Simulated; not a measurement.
Input file:

```yaml
crystal:
  periodic: [false, false, false]
  atoms:
    - {symbol: O, position_ang: [0.000000, 0.000000, -0.698833]}
    - {symbol: Be, position_ang: [0.000000, 0.000000, 2.341167]}
    - {symbol: H, position_ang: [0.000000, 0.000000, -1.642333]}
basis:
  gaussian: {orbitals: STO-3G, point_charges: [{charge: 1.00, position_ang: [4.931, -0.753, -0.069]}]}
magnetization: {spin_polarized: true, initial_magnetization: 1}
correlation: {method: bccd, electrons: outside_noble_gas}
```

```sh
$ dft run in.yaml --threads 1 --pin off --events-out ev --progress --plain --max-ram 2393MiB
```

**Question.** Roughly how long does this take on 1 thread of INTEL XEON PLATINUM 8581C, shared host, and how much host memory?

**Answer.** 0.6 s wall and 0.19 GiB.

```
138 factors; integrals over basis functions are off by at most 4.2e-5 eV
mean field evaluation 1: about -2413.5980 eV, gradient 6.8e0 eV
mean field evaluation 2: about -2413.6200 eV, gradient 6.8e0 eV
mean field evaluation 4: about -2414.0075 eV, gradient 2.1e-1 eV
mean field evaluation 8: about -2414.0078 eV, gradient 2.0e-2 eV
mean field evaluation 16: about -2414.0132 eV, gradient 5.2e-1 eV
mean field evaluation 32: about -2414.0506 eV, gradient 2.9e-5 eV
mean field evaluation 64: about -2414.0076 eV, gradient 1.0e-5 eV
mean field evaluation 96: about -2414.0463 eV, gradient 2.0e-2 eV
mean field evaluation 128: about -2414.0460 eV, gradient 1.6e-1 eV
mean field evaluation 160: about -2414.0461 eV, gradient 4.0e-2 eV
...
mean field -2414.05188311 eV, -88.7147704010 hartree, gradient 1.8e-7 eV, S^2 0.995243; 23 other end points of the search recorded, 0 dependent functions left out
determinant -2414.05188311 eV, -88.7147704010 hartree, with singles and doubles -2416.03483372 eV, -88.7876424919 hartree
determinant -2414.05064457 eV, -88.7147248857 hartree, with singles and doubles -2416.03487493 eV, -88.7876440064 hartree
determinant -2414.02738836 eV, -88.7138702357 hartree, with singles and doubles -2416.00886718 eV, -88.7866882392 hartree
determinant -2413.98150306 eV, -88.7121839819 hartree, with singles and doubles -2416.00687450 eV, -88.7866150097 hartree
determinant -2412.32335565 eV, -88.6512481887 hartree, with singles and doubles -2412.95027340 eV, -88.6742869909 hartree
determinant -2412.31457418 eV, -88.6509254756 hartree, with singles and doubles -2412.94270883 eV, -88.6740089982 hartree
determinant -2412.28535715 eV, -88.6498517697 hartree, with singles and doubles -2412.91357961 eV, -88.6729385193 hartree
determinant -2412.24155343 eV, -88.6482420127 hartree, with singles and doubles -2412.86855506 eV, -88.6712838974 hartree
determinant -2412.04807239 eV, -88.6411317155 hartree, with singles and doubles -2412.67725402 eV, -88.6642537140 hartree
determinant -2412.02282316 eV, -88.6402038235 hartree, with singles and doubles -2412.65202775 eV, -88.6633266657 hartree
determinant -2414.05188311 eV, -88.7147704010 hartree, with singles and doubles -2416.02774073 eV, -88.7873818293 hartree
determinant -2414.05064457 eV, -88.7147248857 hartree, with singles and doubles -2416.02775734 eV, -88.7873824398 hartree
determinant -2414.02738836 eV, -88.7138702357 hartree, with singles and doubles -2416.00175343 eV, -88.7864268136 hartree
determinant -2413.98150306 eV, -88.7121839819 hartree, with singles and doubles -2416.00232854 eV, -88.7864479488 hartree
2 core orbitals not correlated: weight in the atoms' cores, before any rotation towards them, 1.000 or more for the frozen orbitals, at most 0.000 for the correlated occupied ones
reference -2414.05064457 eV, -88.7147248857 hartree; 5, 4 occupied and 4, 5 virtual orbitals, 138 factors
second order -0.87495879 eV of doubles, -0.00000000 eV of singles
cycle   1  -2.07521239 eV  change   -9.8e-2 eV  update   2.8e-2
cycle   2  -1.97062346 eV  change    1.0e-1 eV  update   1.7e-2
cycle   3  -1.96835462 eV  change    2.3e-3 eV  update   5.9e-3
cycle   4  -1.97877800 eV  change   -1.0e-2 eV  update   2.2e-3
cycle   5  -1.97830591 eV  change    4.7e-4 eV  update   1.0e-3
cycle   6  -1.97702095 eV  change    1.3e-3 eV  update   5.3e-4
cycle   7  -1.97711359 eV  change   -9.3e-5 eV  update   1.4e-4
cycle   8  -1.97723141 eV  change   -1.2e-4 eV  update   4.8e-5
cycle   9  -1.97721041 eV  change    2.1e-5 eV  update   1.4e-5
cycle  10  -1.97720406 eV  change    6.3e-6 eV  update   7.1e-6
Total energy: -2416.02784863 eV, -88.7873857948 hartree
```

The singles that turn the determinant into the Brueckner one have T1 = 0.088.

Hardware: one thread of Intel Xeon Platinum 8581C. The machine was shared with other jobs. The program was a development build.
